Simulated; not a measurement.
C3H8S can be A, `CC(C)S`, or B, `CCSC`.

Calculated with an electronic-structure code (gas phase, PBE0-D4/def2-TZVP geometries, no zero-point term in ΔE). CBS: MP2 limit from def2 TZ/QZ plus the TZ coupled-cluster correction, frozen cores. DFT in def2-TZVPP. B3LYP here is the variant with VWN-RPA as its local correlation; programs differ in this. One conformer a species, not always the lowest.

A:

```xyz
12

C    -0.5524   -0.8986   -0.8107
C    -0.3719   -0.0006    0.3996
C     1.0905    0.2475    0.7206
S    -1.3048    1.5559    0.2355
H    -1.6075   -1.0845   -1.0133
H    -0.1135   -0.4374   -1.7000
H    -0.0523   -1.8590   -0.6518
H    -0.8530   -0.4680    1.2654
H     1.6092   -0.7000    0.8968
H     1.5874    0.7492   -0.1147
H     1.2018    0.8752    1.6052
H    -0.6337    2.0203   -0.8327
```

B:

Z-matrix (Å, degrees):
```
C
C 1 1.516
H 1 1.092 2 111.5
H 1 1.094 2 110.5 3 119.5
H 1 1.091 2 110.8 3 -120.3
S 2 1.805 1 114.8 3 62.9
H 2 1.094 1 111.2 3 -60.8
H 2 1.093 1 110.6 3 -179.4
C 6 1.797 2 100.6 1 -68.9
H 9 1.092 6 111.0 2 -57.6
H 9 1.090 6 106.8 2 -175.7
H 9 1.091 6 112.1 2 65.7
```

Which isomer does CCSD(T)/CBS put lower? Give the gap. (Estimate.)

Computed: A, by 2.9 kcal/mol.

Give E(B) − E(A) in kcal/mol with CCSD(T)/def2-SVP, ωB97M-V, B3LYP, HF/def2-TZVPP, MP2/def2-TZVPP, B3LYP-D4, CCSD/def2-TZVPP. (An estimate is asked.)

The program gave: CCSD(T)/def2-SVP 6.4, ωB97M-V 2.6, B3LYP 1.7, HF/def2-TZVPP 2.4, MP2/def2-TZVPP 3.4, B3LYP-D4 2.0, CCSD/def2-TZVPP 3.5. None reverses the order clearly.

Does the order hold for the free energy at 298.15 K (harmonic terms from PBE0-D4)? (Best estimate.)

The program gave: Yes: G(B) − G(A) = +3.4 kcal/mol, for one conformer each.

Largest T1 diagnostic: 0.009.

From BLYP to BHLYP (50 % exact exchange), in def2-TZVPP and without D4, E(B) − E(A) moves by +1.0 kcal/mol. In def2-TZVPP, CCSD(T) changes the Hartree–Fock value by +1.1 kcal/mol (the triples alone add −0.0 kcal/mol) and MP2 changes it by +1.0 kcal/mol.

Wall-clock times of runs on species here (12 atoms): CCSD(T)/def2-SVP single point (2 runs), 2.4 s each; B3LYP-D4/def2-TZVPP single point (2 runs), 2.8 to 3.3 s each; B97M-V/def2-TZVPP single point (2 runs), 4.6 to 4.7 s each; wB97M-V/def2-TZVPP single point (2 runs), 6 to 7 s each; CCSD(T)/def2-TZVPP single point (2 runs), 49 to 59 s each; PBE0-D4/def2-TZVP vibrational analysis (2 runs), 93 s to 2.1 min each. They ran on 4 threads of Intel Xeon Platinum 8175M (where recorded). Some hosts were shared, and the program was a development build.
